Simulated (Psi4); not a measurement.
# CHClF2 (difluorochloromethane) at HF/3-21G, part 2 of 2

Psi4 1.11. The steps go on from the part before.

**3. The triplet: a single-point energy at UHF/3-21G**

Contents of chclf2.xyz:

```xyz
5
CHClF2
F      0.038900    -0.568100     1.222300
C      0.109400     0.023600     0.028300
F      0.844200    -0.745900    -0.776900
Cl    -1.511000     0.208900    -0.640800
H      0.568600     1.007800     0.125800
```

Contents of run.py:

```python
import psi4

psi4.set_memory(1600000000)
psi4.set_num_threads(1)
psi4.core.set_output_file('output.dat', False)

with open('chclf2.xyz') as f:
    atoms = ''.join(f.readlines()[2:])
molecule = psi4.geometry('0 3\n' + atoms + 'symmetry c1')

psi4.set_options({
    'basis': '3-21G',
    'reference': 'uhf',
    'puream': True,
    'e_convergence': 1e-09,
    'd_convergence': 1e-08,
    'scf_type': 'pk',
    'maxiter': 100,
})

energy_value, wavefunction = psi4.energy("hf", return_wfn=True)
psi4.oeprop(wavefunction, "DIPOLE", "LOWDIN_CHARGES", "MULLIKEN_CHARGES")
print('E =', round(energy_value, 9))
```

Launch:

```bash
$ python run.py
```

output.dat:

```text
=> Loading Basis Set <=

    Name: 3-21G
    Role: ORBITAL
    Keyword: BASIS

         ---------------------------------------------------------
                                   SCF
                              UHF Reference
                        1 Threads,   1525 MiB Core
         ---------------------------------------------------------

  ==> Geometry <==

    Molecular point group: c1
    Full point group: C1

    Geometry (in Angstrom), charge = 0, multiplicity = 3:

       Center              X                  Y                   Z               Mass
    ------------   -----------------  -----------------  -----------------  -----------------
         F            0.436401597590    -0.377808510178     1.379089826438    18.998403162730
         C            0.506901597590     0.213891489822     0.185089826438    12.000000000000
         F            1.241701597590    -0.555608510178    -0.620110173562    18.998403162730
         CL          -1.113498402410     0.399191489822    -0.484010173562    34.968852682000
         H            0.966101597590     1.198091489822     0.282589826438     1.007825032230

  Running in c1 symmetry.

  Rotational constants: A =      0.34369  B =      0.16189  C =      0.11712 [cm^-1]
  Rotational constants: A =  10303.51866  B =   4853.28898  C =   3511.13411 [MHz]
  Nuclear repulsion =  168.406744960820134

  Charge       = 0
  Multiplicity = 3
  Electrons    = 42
  Nalpha       = 22
  Nbeta        = 20

  ==> Algorithm <==

  SCF Algorithm Type is PK.
  DIIS enabled.
  MOM disabled.
  Fractional occupation disabled.
  Guess Type is SAD.
  Energy threshold   = 1.00e-09
  Density threshold  = 1.00e-08
  Integral threshold = 1.00e-12

  ==> Primary Basis <==

  Basis Set: 3-21G
    Blend: 3-21G
    Number of shells: 24
    Number of basis functions: 42
    Number of Cartesian functions: 42
    Spherical Harmonics?: true
    Max angular momentum: 1

  ==> Integral Setup <==

  Using in-core PK algorithm.
   Calculation information:
      Number of atoms:                   5
      Number of AO shells:              24
      Number of primitives:             45
      Number of atomic orbitals:        42
      Number of basis functions:        42

      Integral cutoff                 1.00e-12
      Number of threads:                 1

  Performing in-core PK
  Using 816312 doubles for integral storage.
  We computed 37359 shell quartets total.
  Whereas there are 45150 unique shell quartets.

  ==> DiskJK: Disk-Based J/K Matrices <==

    J tasked:                  Yes
    K tasked:                  Yes
    wK tasked:                  No
    Memory [MiB]:             1144
    Schwarz Cutoff:          1E-12

  Minimum eigenvalue in the overlap matrix is 2.8562499447E-02.
  Reciprocal condition number of the overlap matrix is 8.1771232845E-03.
    Using symmetric orthogonalization.

  ==> Pre-Iterations <==

  SCF Guess: Superposition of Atomic Densities via on-the-fly atomic UHF (no occupation information).

   -------------------------
    Irrep   Nso     Nmo
   -------------------------
     A         42      42
   -------------------------
    Total      42      42
   -------------------------

  ==> Iterations <==

                        Total Energy        Delta E     RMS |[F,P]|

   @UHF iter SAD:  -692.91165724365317   -6.92912e+02   0.00000e+00
   @UHF iter   1:  -692.92187677027255   -1.02195e-02   8.34141e-03 ADIIS/DIIS
   @UHF iter   2:  -692.99678467226556   -7.49079e-02   4.42013e-03 ADIIS/DIIS
   @UHF iter   3:  -693.01684567477560   -2.00610e-02   1.46666e-03 ADIIS/DIIS
   @UHF iter   4:  -693.02556942539479   -8.72375e-03   8.20892e-04 ADIIS/DIIS
   @UHF iter   5:  -693.02995363659704   -4.38421e-03   5.27327e-04 ADIIS/DIIS
   @UHF iter   6:  -693.03230553431956   -2.35190e-03   3.05890e-04 ADIIS/DIIS
   @UHF iter   7:  -693.03338351024900   -1.07798e-03   2.23453e-04 ADIIS/DIIS
   @UHF iter   8:  -693.03448313104593   -1.09962e-03   1.26612e-04 ADIIS/DIIS
   @UHF iter   9:  -693.03477368259212   -2.90552e-04   6.98214e-05 DIIS
   @UHF iter  10:  -693.03484143306775   -6.77505e-05   3.06805e-05 DIIS
   @UHF iter  11:  -693.03484825205157   -6.81898e-06   1.04980e-05 DIIS
   @UHF iter  12:  -693.03484879031544   -5.38264e-07   4.83256e-06 DIIS
   @UHF iter  13:  -693.03484888173216   -9.14167e-08   1.05267e-06 DIIS
   @UHF iter  14:  -693.03484888475191   -3.01975e-09   4.05246e-07 DIIS
   @UHF iter  15:  -693.03484888526111   -5.09203e-10   1.71720e-07 DIIS
   @UHF iter  16:  -693.03484888534285   -8.17408e-11   5.83706e-08 DIIS
   @UHF iter  17:  -693.03484888535593   -1.30740e-11   2.79671e-08 DIIS
   @UHF iter  18:  -693.03484888536047   -4.54747e-12   1.87522e-08 DIIS
   @UHF iter  19:  -693.03484888536343   -2.95586e-12   1.64522e-08 DIIS
   @UHF iter  20:  -693.03484888536718   -3.75167e-12   1.58052e-08 DIIS
   @UHF iter  21:  -693.03484888537082   -3.63798e-12   1.55228e-08 DIIS
   @UHF iter  22:  -693.03484888537980   -8.98126e-12   1.50563e-08 DIIS
   @UHF iter  23:  -693.03484888540879   -2.89901e-11   1.37180e-08 DIIS
   @UHF iter  24:  -693.03484888545324   -4.44516e-11   1.14301e-08 DIIS
   @UHF iter  25:  -693.03484888549417   -4.09273e-11   8.02028e-09 DIIS
  Energy and wave function converged.

  ==> Post-Iterations <==

   @Spin Contamination Metric:   5.660832057E-03
   @S^2 Expected:                2.000000000E+00
   @S^2 Observed:                2.005660832E+00
   @S   Expected:                1.000000000E+00
   @S   Observed:                1.000000000E+00

    Orbital Energies [Eh]
    ---------------------

    Alpha Occupied:

       1A   -104.201415     2A    -26.162606     3A    -26.161917
       4A    -11.306948     5A    -10.602780     6A     -8.080805
       7A     -8.063102     8A     -8.055384     9A     -1.658305
      10A     -1.583785    11A     -1.266528    12A     -0.943648
      13A     -0.787868    14A     -0.768311    15A     -0.737824
      16A     -0.646555    17A     -0.640946    18A     -0.607217
      19A     -0.600712    20A     -0.561359    21A     -0.546012
      22A     -0.208718

    Alpha Virtual:

      23A      0.296391    24A      0.363993    25A      0.440365
      26A      0.632809    27A      0.696290    28A      0.708976
      29A      0.740325    30A      0.955363    31A      0.966717
      32A      1.033567    33A      1.248877    34A      1.720373
      35A      2.234208    36A      2.251641    37A      2.387827
      38A      2.451600    39A      2.494328    40A      2.504058
      41A      3.860626    42A      4.267329

    Beta Occupied:

       1A   -104.185762     2A    -26.161217     3A    -26.160529
       4A    -11.271579     5A    -10.585365     6A     -8.045859
       7A     -8.045397     8A     -8.028191     9A     -1.647535
      10A     -1.579140    11A     -1.119031    12A     -0.879667
      13A     -0.754665    14A     -0.724596    15A     -0.712900
      16A     -0.632861    17A     -0.601234    18A     -0.585015
      19A     -0.515407    20A     -0.505612

    Beta Virtual:

      21A     -0.091483    22A      0.264020    23A      0.335099
      24A      0.392187    25A      0.474830    26A      0.669387
      27A      0.760261    28A      0.773097    29A      0.795486
      30A      0.984900    31A      1.006423    32A      1.083302
      33A      1.272375    34A      1.781765    35A      2.243193
      36A      2.256137    37A      2.390741    38A      2.455814
      39A      2.493775    40A      2.510718    41A      3.864560
      42A      4.274754

    Final Occupation by Irrep:
              A
    DOCC [    20 ]
    SOCC [     2 ]
    NA   [    22 ]
    NB   [    20 ]

  @UHF Final Energy:  -693.03484888549417

   => Energetics <=

    Nuclear Repulsion Energy =            168.4067449608201343
    One-Electron Energy =               -1295.9488788488465616
    Two-Electron Energy =                 434.5072850025322850
    Total Energy =                       -693.0348488854941706

  UHF NO Occupations:
  HONO-2 :   20  A 1.9986684
  HONO-1 :   21  A 1.0000000
  HONO-0 :   22  A 1.0000000
  LUNO+0 :   23  A 0.0013316
  LUNO+1 :   24  A 0.0004415
  LUNO+2 :   25  A 0.0004091
  LUNO+3 :   26  A 0.0003687

Computation Completed

Properties will be evaluated at   0.000000,   0.000000,   0.000000 [a0]

Properties computed using the SCF density matrix

 Multipole Moments:

 ------------------------------------------------------------------------------------
     Multipole            Electronic (a.u.)      Nuclear  (a.u.)        Total (a.u.)
 ------------------------------------------------------------------------------------

 L = 1.  Multiply by 2.5417464519 to convert [e a0] to [Debye]
 Dipole X            :         -0.8391828            0.3419783           -0.4972045
 Dipole Y            :         -0.9094508            1.6382840            0.7288332
 Dipole Z            :         -0.2572926           -0.0079884           -0.2652810
 Magnitude           :                                                    0.9212949

 ------------------------------------------------------------------------------------

	total time  =          1 seconds =       0.02 minutes

Properties will be evaluated at   0.000000,   0.000000,   0.000000 [a0]
OEProp: No title given, name of density matrix used for the following properties is 'SCF alpha density'

 Multipole Moments:

 ------------------------------------------------------------------------------------
     Multipole            Electronic (a.u.)      Nuclear  (a.u.)        Total (a.u.)
 ------------------------------------------------------------------------------------

 L = 1.  Multiply by 2.5417464519 to convert [e a0] to [Debye]
 Dipole X            :         -0.8391828            0.3419783           -0.4972045
 Dipole Y            :         -0.9094508            1.6382840            0.7288332
 Dipole Z            :         -0.2572926           -0.0079884           -0.2652810
 Magnitude           :                                                    0.9212949

 ------------------------------------------------------------------------------------
  Mulliken Charges: (a.u.)
   Center  Symbol    Alpha    Beta     Spin     Total
       1     F     4.70602  4.70606 -0.00004 -0.41207
       2     C     3.21233  2.50456  0.70778  0.28311
       3     F     4.70601  4.70604 -0.00003 -0.41205
       4    CL     8.96058  7.68021  1.28038  0.35921
       5     H     0.41505  0.40314  0.01191  0.18181

   Total alpha = 22.00000, Total beta = 20.00000, Total charge =  0.00000

  Lowdin Charges: (a.u.)
   Center  Symbol    Alpha    Beta     Spin     Total
       1     F     4.61200  4.60319  0.00881 -0.21519
       2     C     3.34890  2.63502  0.71388  0.01609
       3     F     4.61197  4.60315  0.00882 -0.21511
       4    CL     8.94607  7.69142  1.25464  0.36251
       5     H     0.48107  0.46722  0.01385  0.05170

  Total alpha = 22.00000, Total beta = 20.00000, Total charge =  0.00000
```

The script printed:

```text
E = -693.034848885
```

Run time: 2.2 s. Hardware: 1 thread of Intel Xeon 6975P-C (Granite Rapids), shared host; peak memory 0.18 GiB.

**4. Outcome**

This closing draws on all 2 parts.

Level: HF/3-21G.

| quantity | value |
| --- | --- |
| singlet: total energy | -693.31061 Eh |
| singlet: dipole moment | 1.99 D |
| singlet: HOMO energy | -13.32 eV |
| singlet: LUMO energy | 4.92 eV |
| singlet: HOMO–LUMO gap | 18.23 eV |
| singlet: largest force on an atom | 2.589 eV/Å |
| triplet: total energy | -693.03485 Eh |
| triplet: dipole moment | 2.34 D |
| triplet: HOMO energy (highest over α and β) | -5.68 eV |
| triplet: LUMO energy (lowest over α and β) | -2.49 eV |
| triplet: ⟨S²⟩ | 2.006 |
| vertical energy of the triplet above the singlet | 7.504 eV |

What this shows: At this shape the triplet lies 7.50 eV (173 kcal/mol) above the singlet. The largest force (singlet) is 2.59 eV/Å: the shape isn't a stationary point for this species at this level.
